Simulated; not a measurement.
The same path of FH3Si (5 atoms, charge 0, multiplicity 1) was run twice with different band settings. Lost on the way: Si1–H2, Si1–H3. Made: H2–H3.

Computed with an electronic-structure code, RKS PBE-D4/def2-mTZVP.

Relaxed end points:

```xyz
5
Properties=species:S:1:pos:R:3
Si 0.248 -0.011 0.175
H 0.236 0.008 1.668
H 1.652 0.008 -0.333
F -0.518 1.318 -0.366
H -0.472 -1.216 -0.334
```

```xyz
5
Properties=species:S:1:pos:R:3
Si 0.083 -0.014 -0.898
H 1.040 -0.241 1.369
H 1.513 0.070 0.851
F -0.780 1.324 -0.480
H -0.710 -1.032 -0.031
```

Common settings: movable images 5; climbing image yes; spring 5.0 eV/Å²; start path through a guess of the saddle point; force threshold 0.05 eV/Å; iteration limit 60; end points relaxed.

| run | optimiser | largest step |
| --- | --- | --- |
| 1 | quadratic models (default) | default |
| 2 | lbfgs | 0.02 Å |

Q: What does each run give, and how far can it be trusted?

A: Run 1: converged after 10 iterations, highest image 2.706 eV above the first end. A vibrational analysis at the climbing image gives one clearly imaginary mode, 1101i cm⁻¹: a first-order saddle point.
Run 2: converged after 55 iterations, highest image 2.709 eV above the first end. The order of the stationary point at the top wasn't checked.
The orbitals stay closed-shell, which can raise the energy where a bond breaks towards radicals; this wasn't checked here.

Wall times: PBE-D4/def2-mTZVP relaxation (2 runs, 5 atoms), 2.3 to 3.5 s each; PBE-D4/def2-mTZVP vibrational analysis, 7.8 s; PBE-D4/def2-mTZVP path search (2 runs, 5 atoms), 20 to 92 s each. They ran on one thread of Intel Xeon 6975P-C (Granite Rapids). Each time covers all that its run computed. The hosts were shared with other jobs. The program was a development build.
